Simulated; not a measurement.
The Na1–F2 bond of NaF is stretched (multiplicity 1).


Correlated levels freeze the cores.

Codes used: unnamed code (Gaussian orbitals). Each number belongs to the level named beside it.

Energies above the point at 1.927 Å (the B3LYP-D3(BJ) bond length), FCI/6-31G (kcal/mol): 7.12 at 1.734 Å; 3.52 at 2.120 Å; 84.45 at 7.708 Å.

**Question.** Take the last value as the depth D of a Morse curve D(1 − e^(−a(R − R₀)))², fit a and R₀ to the two near points, and test it at 2.601 and 3.372 Å.

**Answer.** 
With D = 84.4, both near points (counted from the curve's value at 1.927 Å) are met by a = 1.26 Å⁻¹ and R₀ = 1.938 Å, so k = 2Da² = 266 kcal/(mol Å²). The curve then gives 27.0 and 58.9 kcal/mol; the level itself gives 24.5 and 58.8, so Morse is off by 2.5 and 0.0.

The program is a code for electronic structure.
